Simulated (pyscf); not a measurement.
# Insertion: H₃Si–O–PH₂ + silylene (SiH₂) [singlet] → H₃Si–O–PH–SiH₃

Gas phase, singlet surface, charge 0. Bonds broken: P1–H4. Bonds formed: P1–Si9, H4–Si9. Single points on ωB97X-D3(BJ)/def2-SVP structures (PySCF, gas phase). MP2 and CC: frozen core, UHF for open shells. ΔMP2 is the change of the MP2 total energy from the triple- to the quadruple-zeta basis.

Transition state (Å):

```xyz
11

P     -1.6779    -0.7771     0.7361
O     -0.6835    -0.6782    -0.5740
Si     0.7744     0.1627    -0.6964
H     -2.8933     0.3655     0.7874
H     -2.7629    -1.3371    -0.0144
H      0.5219     1.5768    -1.0782
H      1.5294     0.0952     0.5849
H      1.5263    -0.5325    -1.7729
Si    -1.8177     1.5212     1.3027
H     -2.5029     1.4657     2.6381
H     -2.7187     2.3622     0.4328
```

One imaginary mode, 508i cm⁻¹; descent along it reached the two sides named, in the forms told below.

```tsv
bond	change	reactant side (Å)	saddle	product side
P1–H4	breaks	1.500	1.669	3.1
P1–Si9	forms	2.596	2.371	2.259
H4–Si9	forms	1.877	1.661	1.493
```

Electronic energies relative to the separated reactants (kcal/mol):

```tsv
level	barrier	reaction energy	reverse barrier
ωB97X-D3(BJ)/def2-TZVP	-9.4	-64.0	54.6
PBE/def2-TZVP	-15.7	-58.6	42.9
r²SCAN/def2-TZVP	-15.8	-62.9	47.1
B3LYP-D3(BJ)/def2-TZVP	-7.5	-57.7	50.2
PBE0-D3(BJ)/def2-TZVP	-14.2	-62.2	48.0
M06-2X/def2-TZVP	-6.5	-56.5	49.9
ωB97M-D3(BJ)/def2-TZVP	-4.7	-55.5	50.8
HF/def2-TZVP	16.3	-50.2	66.6
MP2/def2-QZVPP	-8.7	-60.9	52.2
CCSD/def2-TZVPP	0.6	-53.7	54.3
CCSD(T)/def2-TZVPP	-3.6	-55.3	51.7
CCSD(T)/def2-TZVPP + ΔMP2(QZVPP)	-5.0	-56.6	51.6
```

With CCSD(T)/def2-TZVPP + ΔMP2(QZVPP) energies and thermal terms (ideal gas, 1 atm, RRHO with modes under 100 cm⁻¹ raised to 100, one conformer, R ln 2 for chiral ones without a mode under 150 cm⁻¹), in kcal/mol:

| T (K) | ΔH‡ | ΔG‡ | ΔH | ΔG |
|---|---|---|---|---|
| 298 | -4.3 | 7.6 | -54.2 | -43.1 |
| 600 | -4.1 | 19.7 | -53.5 | -32.1 |
| 900 | -3.5 | 31.4 | -52.5 | -21.5 |
| 1200 | -2.9 | 43.0 | -51.5 | -11.4 |

On the reactant side the descent ends in an adduct with a P–Si contact, 12.1 kcal/mol under the separated species and 2.7 kcal/mol under the saddle at ωB97X-D3(BJ)/def2-TZVP. At ωB97X-D3(BJ)/def2-TZVP, B3LYP-D3(BJ), M06-2X, ωB97M-D3(BJ)/def2-TZVP, MP2, CCSD(T), CCSD(T) the saddle lies under the separated reactants, which points to a path from their complex (located at ωB97X-D3(BJ) alone). At PBE, r²SCAN and PBE0-D3(BJ) this geometry lies deeper still under the separated reactants; these are single points on another level's saddle, and they don't tell whether a barrier from the complex remains at these levels. What is counted as formed (P–Si) is already present as a longer contact in the reactant adduct; forming that adduct is a step of its own. H₃Si–O–PH₂ lies 5.7 kcal/mol over its isomer HO–SiH₂–PH₂ (electronic energy, ωB97M-D3(BJ)/def2-TZVP). H₃Si–O–PH–SiH₃ lies 29.6 kcal/mol over its isomer H₃Si–O–SiH₂–PH₂ (electronic energy, ωB97M-D3(BJ)/def2-TZVP). This is the saddle that the search found; another between the same sides may lie lower. The CCSD(T) − MP2 part came from the unnamed code, without density fitting, on the same reference.
